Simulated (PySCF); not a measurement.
**C₄H₆N₂: a tour of settings**

Which settings matter for C₄H₆N₂ (`[H]/N=C(/C)CC#N`)?

Computed with PySCF 2.14.0, with density-fitted response routines of our own, on a single molecule in the gas phase. Atoms count from 0, in the outputs and in this text.

## Step 1: The molecule as given

12 atoms, charge 0, multiplicity 1; geometry from: GFN2-xTB.

Bonds of the start (Å): C0–C1 1.49, C1–N2 1.25, C1–C3 1.53, C3–C4 1.44, C4–N5 1.14, C0–H6 1.09, C0–H7 1.09, C0–H8 1.09, N2–H9 1.02, C3–H10 1.09, C3–H11 1.09.

## Step 2: NMR shieldings: PBE0/pcSseg-1

Job settings and geometry (Å):

```
{"job": {"kind": "nmr", "xc": "PBE0", "basis": "pcSseg-1"}, "charge": 0, "multiplicity": 1}
C      1.483218     0.114756    -0.075022
C      0.082177     0.471570    -0.446326
N     -0.154214     1.573116    -0.990746
C     -0.963470    -0.591029    -0.105354
C     -1.069863    -0.724668     1.323363
N     -1.137376    -0.809714     2.461335
H      1.805828    -0.766530    -0.628157
H      2.145009     0.944632    -0.303067
H      1.537461    -0.117240     0.988002
H     -1.124726     1.776216    -1.217168
H     -0.659790    -1.554695    -0.524100
H     -1.943055    -0.317099    -0.508788
```

With the program's defaults for keys left out, this is: GIAO PBE0/pcSseg-1 NMR shielding, non-relativistic, gas phase.

The run is started by

```bash
OMP_NUM_THREADS=1 python probes_run.py task.json out
```

This one command runs all jobs of the session in turn.

What it wrote:

```text
coarse grid: 10192 points
cycle   1  E = -265.0440808632  dE =  7.935e-01  |g| = 5.829e-01  |ddm| = 3.122e+00
cycle   2  E = -264.8140538882  dE =  2.300e-01  |g| = 1.191e+00  |ddm| = 1.583e+00
cycle   3  E = -265.1215744921  dE = -3.075e-01  |g| = 1.486e-01  |ddm| = 1.035e+00
cycle   4  E = -265.1262463449  dE = -4.672e-03  |g| = 5.113e-02  |ddm| = 1.397e-01
cycle   5  E = -265.1266645616  dE = -4.182e-04  |g| = 2.662e-02  |ddm| = 4.960e-02
cycle   6  E = -265.1268191249  dE = -1.546e-04  |g| = 3.378e-03  |ddm| = 2.239e-02
cycle   7  E = -265.1268216249  dE = -2.500e-06  |g| = 1.011e-03  |ddm| = 3.255e-03
final grid: 99048 points
cycle   8  E = -265.1591913521  dE = -2.758e-05  |g| = 6.613e-03  |ddm| = 2.416e-02
cycle   9  E = -265.1591909760  dE =  3.760e-07  |g| = 6.785e-03  |ddm| = 1.214e-02
cycle  10  E = -265.1592023361  dE = -1.136e-05  |g| = 4.721e-04  |ddm| = 6.072e-03
cycle  11  E = -265.1592023696  dE = -3.353e-08  |g| = 2.905e-04  |ddm| = 5.697e-04
cycle  12  E = -265.1592023843  dE = -1.464e-08  |g| = 1.258e-04  |ddm| = 2.523e-04
cycle  13  E = -265.1592023877  dE = -3.463e-09  |g| = 1.901e-05  |ddm| = 9.482e-05
cycle  14  E = -265.1592023878  dE = -6.293e-11  |g| = 7.849e-06  |ddm| = 1.807e-05
converged SCF energy = -265.1592023878

GIAO shielding tensors (ppm)
atom      isotropic    diamagn.    paramagn.     s11        s22        s33       span
  0 C      159.311     249.696     -90.385    139.488    149.479    188.965     49.477
  1 C       16.862     253.445    -236.583    -91.170     15.021    126.735    217.906
  2 N      -92.542     321.068    -413.610   -395.451    -74.539    192.364    587.816
  3 C      154.362     250.961     -96.599    133.165    149.492    180.428     47.264
  4 C       67.047     261.586    -194.539    -47.243    -43.352    291.736    338.979
  5 N      -39.297     339.690    -378.988   -208.647   -196.755    287.510    496.157
  6 H       29.762      29.572       0.190     26.546     28.537     34.203      7.657
  7 H       29.422      29.357       0.065     25.964     27.426     34.877      8.913
  8 H       28.913      30.362      -1.450     25.076     29.448     32.214      7.138
  9 H       21.062      33.007     -11.945     12.472     24.736     25.977     13.505
 10 H       28.547      29.199      -0.651     26.417     26.986     32.240      5.823
 11 H       29.128      29.624      -0.496     25.521     28.249     33.613      8.093
```

It took 14 s on 1 thread of Arm Neoverse V1, shared host.

Shifts follow as δ = σ(reference) − σ, with reference shieldings (ppm) from runs at the same level and on the same kind of geometry: 1H TMS 31.72, 13C TMS 186.9, 15N NH3 267.7. The references are single molecules in the gas phase, so shifts against H2O, NH3, PH3, H3PO4 or CFCl3 are not on the usual liquid scales and can be off by tens of ppm. Atoms listed in one row are averaged.

```
     atoms                         environment  σ (ppm)  δ (ppm)
        C1             carbon bonded to 2 C, N     16.9    170.1
        C4               carbon bonded to C, N     67.0    119.9
        C3           carbon bonded to 2 C, 2 H    154.4     32.6
        C0             carbon bonded to C, 3 H    159.3     27.6
        H9  hydrogen on a nitrogen bonded to C    21.06    10.66
  H10, H11  hydrogen on a carbon bonded to 2 C    28.84     2.88
H6, H7, H8    hydrogen on a carbon bonded to C    29.37     2.35
        N2             nitrogen bonded to C, H    -92.5    360.3
        N5                nitrogen bonded to C    -39.3    307.0
```

The run also stored atomic charges by several schemes (e):

```
atoms  Mulliken    IAO  Hirshfeld  ESP fit
   C0     -0.20  -0.45      -0.12    -0.58
   C1     -0.09   0.21       0.11     0.73
   N2     -0.31  -0.43      -0.22    -0.79
   C3     -0.15  -0.34      -0.04    -0.60
   C4      0.05   0.14       0.09     0.48
   N5     -0.24  -0.24      -0.22    -0.49
```

Mayer bond orders: C0–C1 0.98, C1–N2 2.11, C1–C3 0.96, C3–C4 0.99, C4–N5 3.04.

Orbitals, density, ELF and potential are computed afterwards from the orbital file.

Frontier orbitals at PBE0/pcSseg-1, with the share of their density that lies nearest to each atom:

```
orbital  energy (eV)                                  lies on
   HOMO        -7.84  N2 61 %; H9 10 %; C1, C3 about 7 % each
   LUMO        -0.54                 C1 33 %; N2 29 %; N5 7 %
```

ELF in a plane through or near 5 of the atoms.

Ten even steps from ' ' (0.00) to '@' (1.00):
```
                                                        
                                                        
                                                        
                        ::++##++                        
                --==::::##@@@@@@==                      
              ==%%%%%%##@@@@@@@@==                      
            ..++%%@@@@==++%%%%**      ..                
                ++##%%==++##--..  ..==--..              
          ..::..    ::++****++--::::....                
        ==@@@@@@##----**==--++==--==--::....            
        ##@@@@@@@@%%++****==....**##==++**++::..        
        ++@@@@@@@@##**##++..  ::**::##--##**--::        
          ::==--==##@@@@@@**  ::**##%%%%##**==--..      
                --%%@@@@@@++    ==**########++--        
                ..**@@@@%%::    ::==**######++::        
                    ....        ....--====--..          
                                                        
                                                        
                                                        
                                                        
```
The map spans 9.8 Å across and 9.9 Å up, centred on the molecule. Atoms in the plane (x, y in Å): N2 (-0.7, 1.6), C4 (1.6, -0.8), H7 (-2.3, -0.3), H8 (-1.0, -1.5), H9 (0.0, 2.4).

On the surface of density 0.002 e/bohr³ the electrostatic potential runs from -1.68 V near N5 to 1.79 V near H9.

## Step 3: Excited states and response: PBE0/def2-SVPD

The job, as its differences from that of step 2:

```diff
@@ -1,2 +1,2 @@
-{"job": {"kind": "nmr", "xc": "PBE0", "basis": "pcSseg-1"}, "charge": 0, "multiplicity": 1}
+{"job": {"kind": "uv", "xc": "PBE0", "basis": "def2-SVPD", "nstates": 6, "ntriplets": 2}, "charge": 0, "multiplicity": 1}
 C      1.483218     0.114756    -0.075022
```

Method: TDDFT PBE0/def2-SVPD, vertical, gas phase, core orbitals frozen in the response.

What it wrote:

```text
coarse grid: 10192 points
cycle   1  E = -264.8975534858  dE =  7.444e-01  |g| = 5.635e-01  |ddm| = 5.270e+00
cycle   2  E = -264.6670864781  dE =  2.305e-01  |g| = 1.173e+00  |ddm| = 3.753e+00
cycle   3  E = -264.9723822554  dE = -3.053e-01  |g| = 1.390e-01  |ddm| = 2.600e+00
cycle   4  E = -264.9765628371  dE = -4.181e-03  |g| = 4.935e-02  |ddm| = 3.376e-01
cycle   5  E = -264.9769568596  dE = -3.940e-04  |g| = 2.621e-02  |ddm| = 1.280e-01
cycle   6  E = -264.9771123857  dE = -1.555e-04  |g| = 3.121e-03  |ddm| = 6.143e-02
cycle   7  E = -264.9771146266  dE = -2.241e-06  |g| = 9.340e-04  |ddm| = 6.130e-03
final grid: 99048 points
cycle   8  E = -265.0087721804  dE = -2.716e-05  |g| = 6.366e-03  |ddm| = 8.221e-02
cycle   9  E = -265.0087714087  dE =  7.717e-07  |g| = 6.666e-03  |ddm| = 3.723e-02
cycle  10  E = -265.0087828157  dE = -1.141e-05  |g| = 4.227e-04  |ddm| = 1.850e-02
cycle  11  E = -265.0087828578  dE = -4.208e-08  |g| = 1.584e-04  |ddm| = 1.471e-03
cycle  12  E = -265.0087828619  dE = -4.137e-09  |g| = 8.620e-05  |ddm| = 5.793e-04
cycle  13  E = -265.0087828635  dE = -1.643e-09  |g| = 2.082e-05  |ddm| = 2.140e-04
cycle  14  E = -265.0087828636  dE = -8.299e-11  |g| = 6.962e-06  |ddm| = 3.213e-05
converged SCF energy = -265.0087828636

Static polarisability (au): isotropic 58.263, principal 48.883 55.994 69.911

Singlet excitations
state   eV       nm        f      main configurations
  1   5.2745    235.1   0.00120   H->L 0.95
  2   6.8854    180.1   0.02306   H->L+1 0.91
  3   7.1927    172.4   0.00268   H->L+2 0.88
  4   7.5782    163.6   0.00201   H-2->L 0.77, H-2->L+3 0.10
  5   7.7202    160.6   0.05876   H->L+3 0.81
  6   7.9515    155.9   0.03969   H-3->L 0.56, H-1->L 0.16, H-2->L+2 0.11

Triplet excitations (Tamm-Dancoff, eV): 4.4455 5.2374
```

Wall time 20 s (1 thread of Arm Neoverse V1, shared host); peak memory 0.72 GiB.

The orbitals next to the gap, with their largest atomic shares:

```
orbital      eV                      atoms
 HOMO−3  -10.05   N5 45 %, C4 36 %, C3 6 %
 HOMO−2   -9.79   N5 46 %, C4 34 %, C3 9 %
 HOMO−1   -9.43   N2 45 %, C1 28 %, C0 9 %
   HOMO   -7.89   N2 58 %, C1 12 %, H9 8 %
   LUMO   -0.69   N2 30 %, C1 30 %, C3 8 %
 LUMO+1    0.23  C3 19 %, C4 15 %, C1 12 %
 LUMO+2    0.57  N5 30 %, C4 25 %, C3 15 %
```

With each of the 6 states as a Gaussian band of 0.4 eV half-width at 1/e, the curve within the window shown has maxima at 235 nm (ε 49), 177 nm (ε 1,100), 159 nm (ε 3,700) L/(mol cm). Beyond the last state computed it falls off for lack of states. The curve at chosen wavelengths:

nm, ε (L/mol/cm) and a bar:
```
      150       1328 ###########
      155       3158 #########################
      159       3749 ##############################
      164       2749 ######################
      168       1660 #############
      173       1081 #########
      177       1055 ########
      182        951 ########
      186        694 ######
      191        344 ###
      196        125 #
      200         46 
      205         12 
      209          6 
      214         10 
      218         17 
      223         30 
      228         42 
      232         47 
      237         48 
      241         43 
      246         34 
      250         26 
      255         16 
      259         11 
      264          6
```

Leading natural transition orbitals of singlet state 5: the hole lies on N2 56 %; H9 10 %; N5 8 %; the particle on C4 30 %; N5 29 %; H10 10 %.

Leading natural transition orbitals of singlet state 1: the hole lies on N2 62 %; H9 12 %; C1, C3 about 7 % each; the particle on C1 40 %; N2 30 %; H9 8 %.

Ground-state properties from the same run:

```
           property  computed
  dipole moment (D)      3.35
polarisability (Å³)      8.63
 HOMO–LUMO gap (eV)      7.20
      −ε(HOMO) (eV)      7.89
```

[end of part 1 of 2]
